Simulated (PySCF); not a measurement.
Several orderings of computed values.

Each SMILES stands for a single optimised conformer of the isolated species, non-relativistic unless stated. Electronic properties by PySCF.

The conformers computed, where there is a choice (atom-mapped SMILES and torsion angles):
- `[NH2:1][c:2]1[cH:3][cH:4][cH:5][c:6]([F:7])[cH:8]1`: H–N1–C2–C3 20°, H–N1–C2–C3 163°
- `[N:1]#[C:2][c:3]1[cH:4][cH:5][c:6]([CH:7]=[O:8])[p:9][cH:10]1`: C5–C6–C7–O8 180°
- `[CH:1]#[C:2][c:3]1[cH:4][n:5][cH:6][p:7][c:8]1[CH:9]=[O:10]`: P7–C8–C9–O10 0°

The conformers of `O=C1CO[C@@H](CS)[SiH2]1` aren't listed.

Question: Rank by lowest singlet excitation, highest first (TDDFT CAM-B3LYP/def2-SVPD at GFN2-xTB geometries).
A. `CNC` (C2H7N)
B. `c1cocn1` (C3H3NO)
C. `N#C[C@H]1CC=C1F` (C5H4FN)
D. `N#Cc1ccc(C=O)pc1` (C7H4NOP)
E. `O=C1CO[C@@H](CS)[SiH2]1` (C4H8O2SSi)
F. `Nc1cccc(F)c1` (C6H6FN)
G. `O=Cc1c(C#C)cncp1` (C7H4NOP)
H. `C#CC1=C(C#N)OC(C)=P1` (C7H4NOP)

Answer: C (7.16 eV), B (6.49 eV), A (5.93 eV), F (5.00 eV), H (4.73 eV), D (3.42 eV), G (3.29 eV), E (3.18 eV).

Give the two extremes of that set as wavelengths.

`O=C1CO[C@@H](CS)[SiH2]1`: 389 nm; `N#C[C@H]1CC=C1F`: 173 nm.

Question: Rank by HOMO–LUMO gap, lowest first (CAM-B3LYP/def2-SVPD at GFN2-xTB geometries).
A. `CNC` (C2H7N)
B. `N#C[C@H]1CC=C1F` (C5H4FN)
C. `Nc1cccc(F)c1` (C6H6FN)
D. `c1c2ccccc2cs1` (C8H6S)
E. `O=C1CO[C@@H](CS)[SiH2]1` (C4H8O2SSi)

Answer: D (6.43 eV), E (7.68 eV), C (8.22 eV), A (9.28 eV), B (10.23 eV).

Question: Rank by lowest triplet excitation (Tamm–Dancoff), lowest first (TDA CAM-B3LYP/def2-SVPD at GFN2-xTB geometries).
A. `C#Cc1cncpc1C=O`
B. `c1cnco1`
C. `O=C1CO[C@@H](CS)[SiH2]1`
D. `N#C[C@H]1CC=C1F`
E. `c1ccc2cscc2c1`

Answer: E (2.30 eV), C (2.59 eV), A (2.75 eV), B (4.25 eV), D (4.50 eV).

By how much do the two ends of that ranking differ?

By 2.20 eV, between `N#C[C@H]1CC=C1F` and `c1ccc2cscc2c1`.

Question: Rank by static isotropic polarisability, lowest first (CAM-B3LYP/def2-SVPD at GFN2-xTB geometries).
A. `C1=COC=N1`
B. `c1cc(cc(F)c1)N`
C. `C#Cc1cncpc1C=O`
D. `O=C1CO[C@@H](CS)[SiH2]1`

Answer: A (41.1 au), B (77.7 au), D (97.9 au), C (115.6 au).

Give the two extremes of that set as polarisability volumes in Å³.

`c1cocn1`: 6.09 Å³; `C#Cc1cncpc1C=O`: 17.13 Å³.

Question: Rank by smallest rotational constant, lowest first (GFN2-xTB).
A. `c1ccc2cscc2c1`
B. `c1cocn1`
C. `N#C[C@H]1CC=C1F`
D. `Fc1ccncc1`
E. `c1ccc(cc1N)F`

Answer: A (0.886 GHz), E (1.221 GHz), C (1.685 GHz), D (1.820 GHz), B (5.028 GHz).

Give the two extremes of that set in cm⁻¹.

`c1ccc2cscc2c1`: 0.0296 cm⁻¹; `c1cocn1`: 0.1677 cm⁻¹.

Question: Rank by HOMO energy, lowest first (CAM-B3LYP/def2-SVPD at GFN2-xTB geometries).
A. `O=C1CO[C@@H](CS)[SiH2]1` (C4H8O2SSi)
B. `c1(cc(N)ccc1)F` (C6H6FN)
C. `C1=CC2=CSC=C2C=C1` (C8H6S)
D. `N(C)C` (C2H7N)

Answer: A (-8.12 eV), D (-7.83 eV), B (-7.38 eV), C (-7.02 eV).

Wall times: TDDFT B3LYP/def2-SVPD (11 atoms), 21 s; TDDFT CAM-B3LYP/def2-SVPD (9 runs, 8 to 16 atoms), 7.2 s to 2.5 min each. They ran on one thread of various Arm Neoverse processors (where recorded). Each time covers all that its run computed. Some hosts were shared, so the times are rough.
